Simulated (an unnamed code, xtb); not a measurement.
Isomers of H4N2O2 in order of energy

5 gas-phase structures of H4N2O2, found in a search over its isomers (lower ones may exist). Each was relaxed with GFN2-xTB; where two conformers were screened, the lower at r2SCAN-D4/def2-SVP is listed:

A. `ONNO`, a singlet
B. `N[N@H+]([O-])O`, a singlet
C. `NN(O)O`, a singlet
D. `NONO`, a singlet
E. `[O-][NH2+]NO`, a singlet

Q: Estimate their order in r2SCAN-D4/def2-SVP energy at these geometries, lowest first.

A: Calculated order at r2SCAN-D4/def2-SVP: C (0.000), A (0.112), B (0.467), D (0.783), E (0.932) eV.

Energies above the lowest of each column, in eV; the last columns are at PBE0-D3(BJ)/def2-SVP geometries and were run for some of them only (a dash: not run or not comparable):

| structure | GFN2-xTB | HF/STO-3G | r2SCAN-D4/def2-SVP | PBE0-D3(BJ)/def2-SVP | CCSD(T)/def2-TZVP |
| --- | --- | --- | --- | --- | --- |
| C | 0.000 | 0.000 | 0.000 | 0.000 | 0.000 |
| A | 0.253 | 0.501 | 0.112 | 0.105 | 0.118 |
| B | 0.868 | 3.240 | 0.467 | 0.453 | – |
| D | 0.939 | 0.134 | 0.783 | 0.801 | – |
| E | 1.587 | 2.912 | 0.932 | – | – |

Every level run on C puts it lowest or level with the lowest. Flexible structures stand in one conformer each, not always the lowest. Frequencies (PBE0-D3(BJ)/def2-SVP) were run for A, C alone.

Over these structures GFN2-xTB departs from r2SCAN-D4/def2-SVP by 0.206 eV on average once a common shift is removed. The r2SCAN-D4/def2-SVP energy: about 1.4 s on a shared host (unnamed code).

Hardware for the timed runs behind this: one thread of Arm Neoverse V2. The machines were shared, and the unnamed code was a development build.
